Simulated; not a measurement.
The same path of C3H4O2 (9 atoms, charge 0, multiplicity 1) was run twice with different band settings. The coordinate that changes most is the dihedral C2–O3–C4–O5.

These are results of RKS PBE0-D4/def2-SVP, not measurements.

Relaxed end points:

```xyz
9
Properties=species:S:1:pos:R:3
C 0.499 -0.607 -1.167
C 0.591 -0.737 0.156
O -0.009 0.007 1.143
C -0.831 1.041 0.912
O -1.166 1.472 -0.150
H -0.105 0.156 -1.653
H 1.065 -1.312 -1.778
H 1.203 -1.509 0.627
H -1.158 1.443 1.893
```

```xyz
9
Properties=species:S:1:pos:R:3
C 0.695 -0.493 -1.087
C 0.387 -0.848 0.159
O -0.650 -0.347 0.890
C -0.922 0.979 0.854
O -1.915 1.437 1.316
H 0.109 0.233 -1.655
H 1.552 -0.956 -1.578
H 0.938 -1.613 0.714
H -0.104 1.561 0.370
```

Common settings: spring 5.0 eV/Å²; optimiser quadratic models (default); start path IDPP; force threshold 0.05 eV/Å; iteration limit 60; end points relaxed.

| run | movable images | climbing image |
| --- | --- | --- |
| 1 | 5 | yes |
| 2 | 6 | no |

(1) What does each run give, and how far can it be trusted?

Answers

(1) Run 1: converged after 9 iterations, highest image 0.410 eV above the first end. A vibrational analysis at the climbing image gives one clearly imaginary mode, 231i cm⁻¹: a first-order saddle point.
Run 2: converged after 15 iterations, highest image 0.410 eV above the first end. No image climbed, so the highest image needn't sit at the top of the path.

Wall-clock times: PBE0-D4/def2-SVP relaxation (2 runs, 9 atoms), 35 to 58 s each; PBE0-D4/def2-SVP vibrational analysis, 2.1 min; PBE0-D4/def2-SVP path search (2 runs, 9 atoms), 2.8 to 5.4 min each. They ran on one thread of Arm Neoverse V1. The times give a sense of scale, and aren't a controlled comparison. The hosts were shared, and the program was a development build.
